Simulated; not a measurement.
Saddle point of C$_{2}$H$_{4}$Cl$_{2}$, closed shell (C₂H₄Cl₂ (CC(Cl)Cl) → C₂H₃Cl (C=CCl) + HCl; bonds formed: Cl1–H8; bonds broken: Cl1–C2, C5–H8), PBE0-D4/def2-TZVP structure:

Cl1  (-1.654, -0.936, 1.304)
C2  (-0.318, 0.438, -0.547)
Cl3  (-0.776, -0.211, -2.012)
H4  (-0.955, 1.234, -0.184)
C5  (0.827, 0.012, 0.141)
H6  (1.258, 0.747, 0.816)
H7  (1.518, -0.631, -0.392)
H8  (0.100, -0.653, 0.873)
(Å)

Energies are electronic, without zero-point energy. Barriers and step energies count from the start structure reached by relaxing down the imaginary mode; all methods use the PBE0-D4 structures, on which another method's saddle can fall below an end. Basis: def2-TZVPP, with def2-QZVPP for the basis limit; cores frozen in the correlated methods. B3LYP uses VWN-RPA correlation. Extrapolation: Hartree–Fock as exp(−7.88 √X), correlation as X^−2.97.

```tsv
method	barrier (kcal/mol)	step energy (kcal/mol)
SPW92	49.21	22.51
PBE-D4	48.95	17.06
BLYP-D4	46.72	12.72
r2SCAN-D4	?	17.83
B97M-V	53.37	16.49
PBE0-D4	?	19.33
B3LYP-D4	52.99	14.90
r2SCAN0-D4	57.54	19.51
BHLYP-D4	60.37	17.31
CAM-B3LYP-D4	57.98	16.74
wB97X-V	61.82	19.75
wB97M-V	?	17.83
B2PLYP	56.70	15.47
PBE-QIDH	62.28	20.50
RPA on PBE	59.09	16.01
HF	65.64	14.56
MP2	64.12	17.99
CCSD	64.35	16.04
CCSD(T)	61.72	15.95
```

(1) Fill in the withheld barriers. (An estimate is asked for; the value comes from the calculation.)

T1 diagnostic: at most 0.028. The T1 diagnostic is large here, which may signal multireference character or strong orbital relaxation, so CCSD(T) is less sure.

Answers

(1) The calculation gives: PBE0-D4 56.43; r2SCAN-D4 51.78; wB97M-V 59.47 kcal/mol. Each is the energy of the saddle less that of the start structure, by the same method.

For comparison, the barrier by CCSD(T) at an estimated basis limit (MP2 extrapolated from triple and quadruple zeta, plus CCSD(T) − MP2 in triple zeta) is 60.64 kcal/mol.

For scale, one of the runs: CCSD(T)/def2-TZVPP, 202 basis functions, launched by `dft run in.yaml --threads 4 --pin off --events-out ev --progress --plain --max-ram 9574MiB`. Time: 48 s of wall clock on 4 CPU threads of an Arm Neoverse V1; the host was shared. Peak host memory: 2.5 GiB.
